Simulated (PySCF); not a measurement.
Molecule: `CC(C)[N+](=O)[O-]`, C₃H₇NO₂.

Numbering as in the mapped SMILES `[CH3:1][CH:2]([CH3:3])[N+:4](=[O:5])[O-:6]`; H(Xn) means a hydrogen on atom n.

Geometry PBE0-D3(BJ)/def2-SVP throughout; GIAO in PySCF 2.14, gas phase, one conformer, non-relativistic; equivalent atoms averaged; basis pcSseg-1.

(1) How do the absolute shieldings σ depend on the functional? (ppm; last column core-seconds on 1 thread of an Arm Neoverse V1, shared host)

(2) Which nucleus moves most, in ppm?

## Answers

(1) 
| functional | kind | C2 | C1/C3 | N4 | O5/O6 | H(C2) | H(C1)/H(C3) | core-s |
| --- | --- | --- | --- | --- | --- | --- | --- | --- |
| WP04 | global hybrid | 87.4 | 148.7 | -179.9 | -356.3 | 27.42 | 30.08 | 18 |
| B97-2 | global hybrid | 104.3 | 161.1 | -155.8 | -316.1 | 27.23 | 29.92 | 15 |
| BHandHLYP | global hybrid | 103.6 | 161.8 | -200.1 | -345.6 | 27.28 | 29.96 | 13 |
| CAM-B3LYP | range-separated hybrid | 100.1 | 160.0 | -178.0 | -332.1 | 27.17 | 29.86 | 17 |
| wB97X-D | range-separated hybrid | 103.7 | 162.0 | -170.1 | -328.0 | 27.26 | 29.92 | 18 |
| LC-wPBE | range-separated hybrid | 108.6 | 167.1 | -164.5 | -317.0 | 27.26 | 29.89 | 26 |

(2) N4 (nitrogen bonded to C, 2 O): from -200.1 ppm with BHandHLYP to -155.8 ppm with B97-2. The smallest spread is 0.21 ppm, at H(C1)/H(C3). Proton shifts span only some 12 ppm, so a few tenths of a ppm matter as much there as several ppm in carbon.
